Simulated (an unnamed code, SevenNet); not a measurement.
## Volume per atom of 2H MoS2 at several levels of theory

No measured value is used here.

| level (code) | value (Å³/atom) |
|---|---|
| SevenNet-l3i5 | 21.52 |
| LDA (unnamed code) | 16.99 |
| PBE (unnamed code) | ? |
| RPBE (unnamed code) | 24.53 |
| PBE-D3(BJ) (unnamed code) | 17.31 |
| PBEsol-D3(BJ) (unnamed code) | ? |
| r²SCAN (unnamed code) | 19.02 |
| r²SCAN-D4 (unnamed code) | ? |
| HSE06-D3(BJ) (unnamed code) | 16.63 |
| PBE0-D4 (unnamed code) | 17.07 |

Q: What belongs in the gaps?

A: 
- PBE (unnamed code), value (Å³/atom): 21.67
- PBEsol-D3(BJ) (unnamed code), value (Å³/atom): 16.33
- r²SCAN-D4 (unnamed code), value (Å³/atom): 18.16

The crystal itself was run without spin with LDA, PBE, RPBE, PBE-D3(BJ), PBEsol-D3(BJ), r²SCAN, r²SCAN-D4; a magnetic state was not tried in these runs. SevenNet-l3i5: the potential was trained on PBE and PBE+U data, and its cell is close to that of PBE, with the same wide layer spacing. LDA: LDA has no dispersion term either, though it tends to give short spacings of layers, chains or molecules. PBE, RPBE, r²SCAN: for a layered or molecular solid the relaxed cell lies over 5 % above the published volume, where the minimum can be shallow. PBE, RPBE, r²SCAN: the cell comes from a level without a dispersion term, which matters for the spacing of layers, chains or molecules. Cutoffs and k meshes differ between the levels. The unnamed code's density-functional and Hartree–Fock values are scalar-relativistic unless marked +SOC, with PAW data made under PBE.

Machine-learned potentials (SevenNet-l3i5) are trained on DFT data: a solid inside that data is no test of them.
